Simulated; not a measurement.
Job for the program: R-wB97M-V/def2-TZVPPD on H2S (SMILES S) with ghost functions, monomers drawn apart or pushed together. Files ending in .json are basis or fitting sets from the Basis Set Exchange.

Input:
```yaml
crystal:
  periodic: [false, false, false]
  atoms:
    - {symbol: S, position_ang: [1.22330348, 0.80012267, 4.78936658]}
    - {symbol: H, position_ang: [1.72913193, -0.40856754, 5.09152282]}
    - {symbol: H, position_ang: [0.07635637, 0.56430157, 5.45042447]}
basis:
  gaussian:
    orbitals: def2-TZVPPD.json
    ghost_atoms:
      - {symbol: Al, position_ang: [-0.25202210, -0.12635167, 0.49225603]}
      - {symbol: H, position_ang: [-1.00168848, -1.49315276, 0.80039847]}
      - {symbol: H, position_ang: [-1.11700855, 1.19676598, 0.33867608]}
      - {symbol: H, position_ang: [1.19678043, -0.18373076, -0.15599863]}
hamiltonian:
  xc: {name: wB97M-V}
scf: {lower_state_search: off}
```

Program output:

```
WARN dft: RAYON_NUM_THREADS=2 ignored (pool sized by the plan → 2); use --threads N
Functional definition: wB97M-V
these checks for a lower state are left out or cut short: stability, starts, cluster_reference, orbital_swaps, neighbouring_geometries, increment
integrals: 0.11 GiB planned
889 factors; their error is unknown
integrals: 0.14 GiB planned
271 factors; integrals over basis functions are off by at most 3.8e-5 eV
mean field: 0.84 GiB planned
mean field evaluation 1: about -10867.1466 eV, gradient 1.0e1 eV
mean field evaluation 2: about -10867.4391 eV, gradient 6.9e0 eV
mean field evaluation 4: about -10867.5309 eV, gradient 2.0e-1 eV
mean field evaluation 8: about -10867.5436 eV, gradient 1.2e-2 eV
mean field evaluation 16: about -10867.5436 eV, gradient 3.1e-6 eV
mean field -10867.54364724 eV, -399.3748627504 hartree, gradient 3.1e-6 eV, S^2 0.000000; 0 other end points of the search recorded, 0 dependent functions left out
reference -10867.54371486 eV, -399.3748652353 hartree; 9, 9 occupied and 175, 175 virtual orbitals, 889 factors
Total energy: -10867.54371486 eV, -399.3748652353 hartree
Checks for a lower state left out: stability, starts, cluster_reference, orbital_swaps, neighbouring_geometries, increment
```

The calculation finished and met its thresholds.

Cost: around 5 core-seconds (rough).
